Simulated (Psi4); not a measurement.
# CH3Al (SMILES C[Al]): revPBE/cc-pVTZ

Aim: the vertical ionisation energy of CH3Al at revPBE/cc-pVTZ, from 2 runs. 

The results are computed with Psi4 1.11.

1 further run of the same task is left out (set aside as unsound or not needed).

### Step 1. The molecule

CH3Al has 5 atoms, charge 0, and is taken as a singlet. As SMILES, `C[Al]`. Geometry: relaxed at PBE0-D4/def2-TZVP.

Bond lengths: C1–Al2 1.988 Å, C1–H3 1.098 Å, C1–H4 1.098 Å, C1–H5 1.098 Å. Angles: Al2–C1–H3 111.8°, Al2–C1–H4 111.8°, Al2–C1–H5 111.8°, H3–C1–H4 107.1°, H3–C1–H5 107.1°, H4–C1–H5 107.1°.

### Step 2. The energy at revPBE/cc-pVTZ

run.py reads:

```python
import numpy as np
from ase.calculators.psi4 import Psi4
from ase import Atoms

a = Atoms(['C', 'Al', 'H', 'H', 'H'], positions=[
    [-0.131220, -0.057510, 0.054000],
    [1.572690, 0.689240, -0.647230],
    [-0.230740, -1.127460, -0.171770],
    [-0.205100, 0.049890, 1.144270],
    [-1.005630, 0.445840, -0.379270],
])
calc = Psi4(atoms=a, method='revpbe', basis='cc-pVTZ', memory='2200MB', num_threads=1, charge=0, multiplicity=1, label='calc')
calc.psi4.set_options({'puream': True, 'e_convergence': 1e-09, 'd_convergence': 1e-08, 'scf_type': 'pk', 'dft_radial_points': 99, 'dft_spherical_points': 590})
a.calc = calc

print(f'energy: {a.get_potential_energy():.6f} eV')
```

The run is started by

```
$ python run.py
```

calc.dat:

```text
[...]
  Running in c1 symmetry.
[...]
  Nuclear repulsion =   38.261471693784713
[...]
  Multiplicity = 1
[...]
  Nalpha       = 11
  Nbeta        = 11
[...]
    Number of basis functions: 106
[...]
   @RKS iter   1:  -281.81404113121255   -9.03353e-02   8.96190e-03 DIIS/ADIIS
[...]
   @RKS iter  11:  -282.26414102202830   -5.72413e-11   9.20104e-09 DIIS
[...]
    Orbital Energies [Eh]
    ---------------------
    Doubly Occupied:
       1A    -55.409874     2A     -9.859008     3A     -3.932974
       4A     -2.533849     5A     -2.533849     6A     -2.523698
       7A     -0.606277     8A     -0.343814     9A     -0.343813
      10A     -0.304403    11A     -0.169609
[...]
  @RKS Final Energy:  -282.26414102202830
   => Energetics <=
    Nuclear Repulsion Energy =             38.2614716937847135
    One-Electron Energy =                -465.9651912720161135
    Two-Electron Energy =                 170.5108919243354535
    DFT Exchange-Correlation Energy =     -25.0713133681323477
    Empirical Dispersion Energy =           0.0000000000000000
    VV10 Nonlocal Energy =                  0.0000000000000000
    Total Energy =                       -282.2641410220282978
[...]
 Multipole Moments:
 ------------------------------------------------------------------------------------
     Multipole            Electronic (a.u.)      Nuclear  (a.u.)        Total (a.u.)
 ------------------------------------------------------------------------------------
 L = 1.  Multiply by 2.5417464519 to convert [e a0] to [Debye]
 Dipole X            :          4.2942167           -4.5782441           -0.2840274
 Dipole Y            :          1.8819593           -2.0064375           -0.1244782
 Dipole Z            :         -1.7672618            1.8841495            0.1168877
 Magnitude           :                                                    0.3314048
[...]
```

The script printed:

```text
energy: -7680.798502 eV
```

It took 24 s on 1 thread of Intel Xeon Platinum 8259CL at 2.50GHz (Skylake/Cascade Lake), shared host; peak memory 1.1 GiB.

### Step 3. The doublet cation at the same level

ch3al.dat reads:

```
memory 2.2 GB

molecule molecule1 {
  1 2
  C     -0.24796986    -0.10867815     0.10204521
  Al     2.97195338     1.30247483    -1.22308744
  H     -0.43603541    -2.13059062    -0.32459826
  H     -0.38758283     0.09427844     2.16235691
  H     -1.90036528     0.84251550    -0.71671643
  units au
  symmetry c1
  no_reorient
  no_com
}

set basis cc-pVTZ
set reference uks
set puream true
set e_convergence 1e-09
set d_convergence 1e-08
set scf_type pk
set dft_radial_points 99
set dft_spherical_points 590
set maxiter 100

energy_value, wavefunction = energy("revpbe", return_wfn=True)
oeprop(wavefunction, "MULLIKEN_CHARGES", "QUADRUPOLE", "DIPOLE", title="REVPBE")
```

The run is started by

```
$ psi4 -n 1 ch3al.dat ch3al.out
```

ch3al.out, shortened:

```text
[...]
  Running in c1 symmetry.
[...]
  Nuclear repulsion =   38.261471716125293
[...]
  Multiplicity = 2
[...]
  Nalpha       = 11
  Nbeta        = 10
[...]
    Number of basis functions: 106
[...]
   @UKS iter   1:  -281.55492259831755    1.68783e-01   8.45994e-03 ADIIS/DIIS
[...]
   @UKS iter  12:  -281.98475199487348   -5.57066e-12   2.79505e-09 DIIS
[...]
   @S^2 Observed:                7.545264125E-01
[...]
  @UKS Final Energy:  -281.98475199487348
   => Energetics <=
    Nuclear Repulsion Energy =             38.2614717161252926
    One-Electron Energy =                -460.0690997445618677
    Two-Electron Energy =                 164.6531991917659070
    DFT Exchange-Correlation Energy =     -24.8303231582028232
    Empirical Dispersion Energy =           0.0000000000000000
    VV10 Nonlocal Energy =                  0.0000000000000000
    Total Energy =                       -281.9847519948734771
[...]
 Multipole Moments:
 ------------------------------------------------------------------------------------
     Multipole            Electronic (a.u.)      Nuclear  (a.u.)        Total (a.u.)
 ------------------------------------------------------------------------------------
 L = 1.  Multiply by 2.5417464519 to convert [e a0] to [Debye]
 Dipole X            :        -32.1674663           34.4235913            2.2561249
 Dipole Y            :        -14.0975470           15.0863072            0.9887602
 Dipole Z            :         13.2383315          -14.1668232           -0.9284918
 Magnitude           :                                                    2.6324596
 L = 2.  Multiply by 1.3450342976 to convert [e a0^2] to [Debye ang]
 Quadrupole XX       :       -122.7315335          119.1432594           -3.5882741
 Quadrupole XY       :        -46.7506720           49.7747066            3.0240346
[...]
  Mulliken Charges: (a.u.)
   Center  Symbol    Alpha    Beta     Spin     Total
       1     C     3.27535  2.96818  0.30718 -0.24353
       2    AL     6.43569  5.75878  0.67691  0.80553
       3     H     0.42965  0.42435  0.00530  0.14600
       4     H     0.42965  0.42435  0.00530  0.14600
       5     H     0.42965  0.42435  0.00530  0.14600
   Total alpha = 11.00000, Total beta = 10.00000, Total charge =  1.00000
    Psi4 run time: 0:00:33.66
```

Wall time 35 s (1 thread of Intel Xeon Platinum 8259CL at 2.50GHz (Skylake/Cascade Lake), shared host); peak memory 1.1 GiB.

### Step 4. Outcome

Level: revPBE/cc-pVTZ.

```
                                          quantity          value
                       singlet CH3Al: total energy  -282.26414 Eh
                      singlet CH3Al: dipole moment         0.84 D
                        singlet CH3Al: HOMO energy       -4.62 eV
                        singlet CH3Al: LUMO energy       -2.04 eV
                      singlet CH3Al: HOMO–LUMO gap        2.58 eV
                      doublet cation: total energy  -281.98475 Eh
doublet cation: HOMO energy (highest over α and β)      -12.09 eV
 doublet cation: LUMO energy (lowest over α and β)      -10.54 eV
                              doublet cation: ⟨S²⟩          0.755
vertical ionisation energy (to the doublet cation)       7.603 eV
```

The vertical ionisation energy comes to 7.60 eV (175 kcal/mol). The negative HOMO energy of the first species, 4.62 eV, lies 2.99 eV below that difference. Mulliken charges (doublet cation) run from -0.24 on C1 to +0.81 on Al2; they depend strongly on the basis.
